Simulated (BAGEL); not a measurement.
# B2PH5 (SMILES BPB): HF/3-21G (density fitting with qzvpp-jkfit)

Aim: the vertical singlet–triplet gap of B2PH5 at HF/3-21G (density fitting with qzvpp-jkfit), from 2 runs. 

The calculation is run with BAGEL 1.2.2.

15 further runs of the same task are left out: 15 set aside as unsound or not needed.

### 1 The system as given

B2PH5 has 8 atoms, charge 0, and is taken as a singlet. SMILES: `BPB`. The shape is that of a GFN2-xTB optimisation.

Bond lengths: B1–P2 1.795 Å, P2–B3 1.795 Å, B1–H4 1.168 Å, B1–H5 1.171 Å, P2–H6 1.376 Å, B3–H7 1.168 Å, B3–H8 1.171 Å. Angles: B1–P2–B3 128.2°, B1–P2–H6 115.8°, B3–P2–H6 115.8°, P2–B1–H4 121.0°, P2–B1–H5 118.0°, P2–B3–H7 121.0°, P2–B3–H8 118.0°, H4–B1–H5 121.0°, H7–B3–H8 121.0°.

### 2 A single-point energy at HF/3-21G (density fitting with qzvpp-jkfit)

The input, input.json:

```json
{ "bagel" : [

{
  "title" : "molecule",
  "basis" : "3-21g",
  "df_basis" : "qzvpp-jkfit",
  "angstrom" : "true",
  "geometry" : [
    { "atom" : "B", "xyz" : [      -1.222880,       0.755110,      -0.773190 ] },
    { "atom" : "P", "xyz" : [      -0.053230,       0.244130,       0.489240 ] },
    { "atom" : "B", "xyz" : [       1.289880,      -0.938350,       0.346080 ] },
    { "atom" : "H", "xyz" : [      -2.093210,       1.493130,      -0.523530 ] },
    { "atom" : "H", "xyz" : [      -1.084030,       0.331020,      -1.855290 ] },
    { "atom" : "H", "xyz" : [      -0.275110,       0.748970,       1.749410 ] },
    { "atom" : "H", "xyz" : [       1.940270,      -1.226150,       1.273170 ] },
    { "atom" : "H", "xyz" : [       1.498310,      -1.407840,      -0.705890 ] }
  ]
},

{ "title" : "hf" },

{ "title" : "print", "file" : "orbitals.molden", "orbitals" : "true" }

]}
```

Started as:

```sh
BAGEL_NUM_THREADS=1 BAGEL input.json > input.out
```

Standard output:

```text
* using 1 threads per process

  ===============================================================
  ===============================================================

  *** Geometry ***

  { "atom" : "B", "xyz" : [     -2.310908,      1.426951,     -1.461117 ] },
  { "atom" : "P", "xyz" : [     -0.100590,      0.461339,      0.924530 ] },
  { "atom" : "B", "xyz" : [      2.437520,     -1.773225,      0.653996 ] },
  { "atom" : "H", "xyz" : [     -3.955594,      2.821607,     -0.989328 ] },
  { "atom" : "H", "xyz" : [     -2.048520,      0.625537,     -3.505990 ] },
  { "atom" : "H", "xyz" : [     -0.519883,      1.415348,      3.305906 ] },
  { "atom" : "H", "xyz" : [      3.666579,     -2.317088,      2.405943 ] },
  { "atom" : "H", "xyz" : [      2.831396,     -2.660432,     -1.333939 ] },

  Number of auxiliary basis functions:      368

  Since a DF basis is specified, we compute 2- and 3-index integrals:
    o Being stored without compression. Storage requirement is 0.005 GB

  Number of basis functions:       41
  Number of electrons      :       30

    * METHOD: MOLECULE                             0.09

  *** RHF ***

  === Nuclear Repulsion ===
    81.8141465121

      * DIIS with orbital gradients will be used.

  === RHF iteration (3-21g) ===
      0       -390.90480504          0.01271634           0.01
      1       -390.94183492          0.00307740           0.01
      2       -390.94472158          0.00037012           0.01
      3       -390.94478993          0.00010880           0.01
      4       -390.94479664          0.00003053           0.01
      5       -390.94479719          0.00000453           0.01
      6       -390.94479720          0.00000120           0.01
      7       -390.94479720          0.00000040           0.01
      8       -390.94479720          0.00000017           0.01
      9       -390.94479720          0.00000004           0.01
     10       -390.94479720          0.00000001           0.01
    * SCF iteration converged.

    * Permanent dipole moment:
           (    0.037424,    -0.043748,    -0.149887) a.u.

    * METHOD: HF                                   0.21

    * METHOD: PRINT                                0.01

  ===============================================================
```

Run time: 0.45 s. Hardware: 1 thread of Arm Neoverse V1, shared host.

### 3 The triplet, same level

The input, input.json:

```json
{ "bagel" : [

{
  "title" : "molecule",
  "basis" : "3-21g",
  "df_basis" : "qzvpp-jkfit",
  "angstrom" : "true",
  "geometry" : [
    { "atom" : "B", "xyz" : [   -1.222880,    0.755110,   -0.773190 ] },
    { "atom" : "P", "xyz" : [   -0.053230,    0.244130,    0.489240 ] },
    { "atom" : "B", "xyz" : [    1.289880,   -0.938350,    0.346080 ] },
    { "atom" : "H", "xyz" : [   -2.093210,    1.493130,   -0.523530 ] },
    { "atom" : "H", "xyz" : [   -1.084030,    0.331020,   -1.855290 ] },
    { "atom" : "H", "xyz" : [   -0.275110,    0.748970,    1.749410 ] },
    { "atom" : "H", "xyz" : [    1.940270,   -1.226150,    1.273170 ] },
    { "atom" : "H", "xyz" : [    1.498310,   -1.407840,   -0.705890 ] }
  ]
},
{
  "title" : "uhf",
  "charge" : 0,
  "nopen" : 2
},
{
  "title" : "print",
  "file" : "orbitals.molden",
  "orbitals" : "true"
}

]}
```

Started as:

```sh
BAGEL_NUM_THREADS=1 BAGEL input.json > input.out
```

Standard output:

```text
* using 1 threads per process

  ===============================================================
  ===============================================================

  *** Geometry ***

  { "atom" : "B", "xyz" : [     -2.310908,      1.426951,     -1.461117 ] },
  { "atom" : "P", "xyz" : [     -0.100590,      0.461339,      0.924530 ] },
  { "atom" : "B", "xyz" : [      2.437520,     -1.773225,      0.653996 ] },
  { "atom" : "H", "xyz" : [     -3.955594,      2.821607,     -0.989328 ] },
  { "atom" : "H", "xyz" : [     -2.048520,      0.625537,     -3.505990 ] },
  { "atom" : "H", "xyz" : [     -0.519883,      1.415348,      3.305906 ] },
  { "atom" : "H", "xyz" : [      3.666579,     -2.317088,      2.405943 ] },
  { "atom" : "H", "xyz" : [      2.831396,     -2.660432,     -1.333939 ] },

  Number of auxiliary basis functions:      368

  Since a DF basis is specified, we compute 2- and 3-index integrals:
    o Being stored without compression. Storage requirement is 0.005 GB

  Number of basis functions:       41
  Number of electrons      :       30

    * METHOD: MOLECULE                             0.10

  *** Open-shell HF ***

  === Nuclear Repulsion ===
    81.8141465121

      * DIIS with orbital gradients will be used.

  === UHF iteration (3-21g) ===
      0       -390.75932236          0.02798126           0.03
      1       -390.80812304          0.00654617           0.03
      2       -390.81127516          0.00162665           0.02
      3       -390.81162797          0.00039642           0.02
      4       -390.81168729          0.00005320           0.02
      5       -390.81170698          0.00001936           0.02
      6       -390.81171319          0.00000529           0.02
      7       -390.81171364          0.00000222           0.02
      8       -390.81171374          0.00000104           0.03
      9       -390.81171376          0.00000050           0.03
     10       -390.81171376          0.00000037           0.03
     11       -390.81171376          0.00000034           0.03
     12       -390.81171376          0.00000028           0.03
     13       -390.81171376          0.00000008           0.02
     14       -390.81171376          0.00000005           0.02
     15       -390.81171376          0.00000003           0.03
     16       -390.81171376          0.00000001           0.03
     17       -390.81171376          0.00000001           0.03
    * SCF iteration converged.

    * S^2 (UHF) is 2.0115

    * Permanent dipole moment:
           (    0.115084,    -0.426733,    -0.900676) a.u.

    * METHOD: UHF                                  0.52

    * METHOD: PRINT                                0.01

  ===============================================================
```

It took 0.75 s on 1 thread of Arm Neoverse V1, shared host.

### 4 Outcome

At HF/3-21G (density fitting with qzvpp-jkfit):

| quantity | value |
| --- | --- |
| singlet: total energy | -390.94480 Eh |
| singlet: dipole moment | 0.41 D |
| singlet: HOMO energy | -9.67 eV |
| singlet: LUMO energy | 1.38 eV |
| singlet: HOMO–LUMO gap | 11.05 eV |
| triplet: total energy | -390.81171 Eh |
| triplet: dipole moment | 2.55 D |
| triplet: ⟨S²⟩ | 2.011 |
| vertical energy of the triplet above the singlet | 3.621 eV |

In words: At this shape the triplet lies 3.62 eV (84 kcal/mol) above the singlet.
